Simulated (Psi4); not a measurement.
**CCl3 (SMILES Cl[C](Cl)Cl): UMP2/6-311+G(d,p) (density fitting, density fitting for correlation)**

Aim: the vertical doublet–quartet gap of CCl3 at UMP2/6-311+G** (density fitting, density fitting for correlation), from 2 runs. 

Program for the calculation: Psi4 1.11.

1 further run of the same task is left out (set aside as unsound or not needed).

## (1) Starting point

CCl3 has 4 atoms, charge 0, and is taken as a doublet. SMILES: `Cl[C](Cl)Cl`. The coordinates come from a GFN2-xTB relaxation.

Bond lengths: Cl1–C2 1.710 Å, C2–Cl3 1.710 Å, C2–Cl4 1.710 Å. Angles: Cl1–C2–Cl3 116.2°, Cl1–C2–Cl4 116.3°, Cl3–C2–Cl4 116.1°.

## (2) Energy and gradient at UMP2/6-311+G(d,p) (density fitting, density fitting for correlation)

Input file job.dat:

```
memory 1.6 GB

molecule molecule1 {
  0 2
  Cl     0.904330    -0.610000     1.276270
  C      0.127080    -0.136620    -0.171570
  Cl    -1.468980    -0.709130    -0.392060
  Cl     0.437570     1.455750    -0.712630
  symmetry c1
}

set globals {
  basis       6-311+G**
  reference   uhf
  scf_type    df
  freeze_core true
  mp2_type    df
}

gradient('mp2')
print_variables()
```

Run with:

```console
psi4 -n 1 job.dat job.out
```

job.out:

```text
[...]
  Running in c1 symmetry.
[...]
  Nuclear repulsion =  252.705601013224538
[...]
  Multiplicity = 2
[...]
  Nalpha       = 29
  Nbeta        = 28
[...]
    Number of basis functions: 112
[...]
   @DF-UHF iter   1: -1416.27520039979845    4.20678e-02   2.64415e-03 DIIS/ADIIS
[...]
   @DF-UHF iter  19: -1416.33552936680917   -6.82121e-13   4.04770e-11 DIIS
[...]
   @S^2 Observed:                7.655935904E-01
[...]
    Orbital Energies [Eh]
    ---------------------
    Alpha Occupied:
       1A   -104.879010     2A   -104.878985     3A   -104.878884
       4A    -11.434039     5A    -10.605780     6A    -10.605749
       7A    -10.605664     8A     -8.073879     9A     -8.073852
      10A     -8.073765    11A     -8.071455    12A     -8.071429
      13A     -8.071348    14A     -8.070568    15A     -8.070543
      16A     -8.070459    17A     -1.275198    18A     -1.139520
      19A     -1.139342    20A     -0.847399    21A     -0.655659
      22A     -0.655511    23A     -0.654941    24A     -0.516226
      25A     -0.516067    26A     -0.490370    27A     -0.490219
      28A     -0.464203    29A     -0.383167
    Alpha Virtual:
[...]
  @DF-UHF Final Energy: -1416.33552936680917
   => Energetics <=
    Nuclear Repulsion Energy =            252.7056010132245376
    One-Electron Energy =               -2459.2437981844600472
    Two-Electron Energy =                 790.2026678044261416
    Total Energy =                      -1416.3355293668091690
  UHF NO Occupations:
  HONO-2 :   27  A 1.9978982
  HONO-1 :   28  A 1.9973431
[...]
 Multipole Moments:
 ------------------------------------------------------------------------------------
     Multipole            Electronic (a.u.)      Nuclear  (a.u.)        Total (a.u.)
 ------------------------------------------------------------------------------------
 L = 1.  Multiply by 2.5417464519 to convert [e a0] to [Debye]
 Dipole X            :         -0.0424464            0.0477646            0.0053182
 Dipole Y            :          0.0462029           -0.0513503           -0.0051474
 Dipole Z            :          0.0582291           -0.0644877           -0.0062586
 Magnitude           :                                                    0.0096927
[...]
	Warning: cc_lambda option is changed to TRUE
	For this residual convergence, default PCG convergence is:     1.00e-07
[...]
	DF-SCS-MP2 Total Energy (a.u.)     : -1416.85174346141025
	DF-SOS-MP2 Total Energy (a.u.)     : -1416.84170726307889
	DF-SCS(N)-MP2 Total Energy (a.u.)  : -1416.59410659340665
[...]
	DF-MP2 Total Energy (a.u.)         : -1416.87181585807298
[...]
```

Wall time 8.7 s (1 thread of AMD EPYC 9R45 (Zen 5), shared host); peak memory 0.71 GiB.

## (3) The quartet at the same level

Input file job.py:

```python
import psi4

psi4.set_memory('1600 MB')
psi4.set_num_threads(1)
psi4.set_output_file('psi4.out', False)

m = psi4.geometry("""
0 4
Cl     1.70893603    -1.15273294     2.41180076
C      0.24014640    -0.25817438    -0.32422031
Cl    -2.77596988    -1.34006149    -0.74088602
Cl     0.82688746     2.75096881    -1.34667553
units bohr
symmetry c1
""")

psi4.set_options(dict(basis='6-311+G**', reference='uhf', scf_type='df', freeze_core=True, mp2_type='df'))

e, wfn = psi4.gradient('mp2', return_wfn=True)
print('gradient / Eh bohr^-1')
print(e.np.round(6))
print(f'energy = {wfn.energy():.10f} Eh')
for k, v in sorted(psi4.core.scalar_variables().items()):
    print(f'{k:45s} {v:18.10f}')
```

Run with:

```console
python job.py
```

psi4.out:

```text
[...]
  Running in c1 symmetry.
[...]
  Nuclear repulsion =  252.705600999740426
[...]
  Multiplicity = 4
[...]
  Nalpha       = 30
  Nbeta        = 27
[...]
    Number of basis functions: 112
[...]
   @DF-UHF iter   1: -1416.01102736628945    3.06241e-01   1.82485e-03 ADIIS/DIIS
[...]
   @DF-UHF iter  37: -1416.05205376791787   -1.81899e-12   9.95774e-11 DIIS
[...]
   @S^2 Observed:                3.785349921E+00
[...]
    Orbital Energies [Eh]
    ---------------------
    Alpha Occupied:
       1A   -104.904753     2A   -104.904373     3A   -104.904316
       4A    -11.384903     5A    -10.630694     6A    -10.630320
       7A    -10.630260     8A     -8.103607     9A     -8.103211
      10A     -8.103148    11A     -8.099103    12A     -8.098756
      13A     -8.098698    14A     -8.093923    15A     -8.093542
      16A     -8.093486    17A     -1.304123    18A     -1.178223
      19A     -1.178153    20A     -0.892953    21A     -0.680234
      22A     -0.680126    23A     -0.670237    24A     -0.556829
      25A     -0.556505    26A     -0.521653    27A     -0.521560
      28A     -0.518353    29A     -0.399991    30A     -0.190782
    Alpha Virtual:
[...]
  @DF-UHF Final Energy: -1416.05205376791787
   => Energetics <=
    Nuclear Repulsion Energy =            252.7056009997404260
    One-Electron Energy =               -2458.3660296327548167
    Two-Electron Energy =                 789.6083748650964935
    Total Energy =                      -1416.0520537679178688
  UHF NO Occupations:
  HONO-2 :   28  A 1.0000000
  HONO-1 :   29  A 1.0000000
[...]
 Multipole Moments:
 ------------------------------------------------------------------------------------
     Multipole            Electronic (a.u.)      Nuclear  (a.u.)        Total (a.u.)
 ------------------------------------------------------------------------------------
 L = 1.  Multiply by 2.5417464519 to convert [e a0] to [Debye]
 Dipole X            :         -0.0269829            0.0477646            0.0207817
 Dipole Y            :          0.0210858           -0.0513503           -0.0302645
 Dipole Z            :          0.0287165           -0.0644877           -0.0357712
 Magnitude           :                                                    0.0512581
[...]
	Warning: cc_lambda option is changed to TRUE
	For this residual convergence, default PCG convergence is:     1.00e-07
[...]
	DF-SCS-MP2 Total Energy (a.u.)     : -1416.59809757741687
	DF-SOS-MP2 Total Energy (a.u.)     : -1416.58376062520983
	DF-SCS(N)-MP2 Total Energy (a.u.)  : -1416.34370766068650
[...]
	DF-MP2 Total Energy (a.u.)         : -1416.62677148183093
[...]
```

The script printed:

```text
gradient / Eh bohr^-1
[[-0.037523  0.025219 -0.052912]
 [-0.005191  0.005608  0.007227]
 [ 0.060892  0.029412  0.016247]
 [-0.018178 -0.060239  0.029438]]
energy = -1416.6267714818 Eh
CURRENT CORRELATION ENERGY                         -0.5747177139
CURRENT ENERGY                                  -1416.6267714818
CURRENT REFERENCE ENERGY                        -1416.0520537679
DD SOLVATION ENERGY                                 0.0000000000
HF KINETIC ENERGY                                1417.0153538766
HF POTENTIAL ENERGY                             -2833.0674076445
HF TOTAL ENERGY                                 -1416.0520537679
HF VIRIAL RATIO                                     1.9993201908
MP2 CORRELATION ENERGY                             -0.5747177139
MP2 DOUBLES ENERGY                                 -0.5747177139
MP2 OPPOSITE-SPIN CORRELATION ENERGY               -0.4090052748
MP2 SAME-SPIN CORRELATION ENERGY                   -0.1657124391
MP2 SINGLES ENERGY                                  0.0000000000
MP2 TOTAL ENERGY                                -1416.6267714818
NUCLEAR REPULSION ENERGY                          252.7056009997
ONE-ELECTRON ENERGY                             -2458.3660296328
PCM POLARIZATION ENERGY                             0.0000000000
PE ENERGY                                           0.0000000000
SCF ITERATION ENERGY                            -1416.0520537679
SCF ITERATIONS                                     37.0000000000
SCF TOTAL ENERGY                                -1416.0520537679
SCS(N)-MP2 CORRELATION ENERGY                      -0.2916538928
SCS(N)-MP2 TOTAL ENERGY                         -1416.3437076607
SCS-MP2 CORRELATION ENERGY                         -0.5460438095
SCS-MP2 TOTAL ENERGY                            -1416.5980975774
SOS-MP2 CORRELATION ENERGY                         -0.5317068573
SOS-MP2 TOTAL ENERGY                            -1416.5837606252
TWO-ELECTRON ENERGY                               789.6083748651
```

Run time: 9.3 s. Hardware: 1 thread of AMD EPYC 9R45 (Zen 5), shared host; peak memory 0.71 GiB.

## (4) Outcome

Level: UMP2/6-311+G** (density fitting, density fitting for correlation), 16 core orbitals frozen.

| quantity | value |
| --- | --- |
| doublet: total energy | -1416.87182 Eh |
| doublet: HOMO energy (Hartree–Fock orbitals) (highest over α and β) | -10.43 eV |
| doublet: LUMO energy (Hartree–Fock orbitals) (lowest over α and β) | 1.49 eV |
| doublet: correlation energy (16 core orbitals frozen) | -536.3 mEh |
| doublet: ⟨S²⟩ of the reference determinant | 0.766 |
| doublet: largest force on an atom | 0.178 eV/Å |
| quartet: total energy | -1416.62677 Eh |
| quartet: HOMO energy (Hartree–Fock orbitals) (highest over α and β) | -5.19 eV |
| quartet: LUMO energy (Hartree–Fock orbitals) (lowest over α and β) | -4.87 eV |
| quartet: correlation energy (16 core orbitals frozen) | -574.7 mEh |
| quartet: ⟨S²⟩ of the reference determinant | 3.785 |
| quartet: largest force on an atom | 3.579 eV/Å |
| vertical energy of the quartet above the doublet | 6.668 eV |

At this shape the quartet lies 6.67 eV (154 kcal/mol) above the doublet.
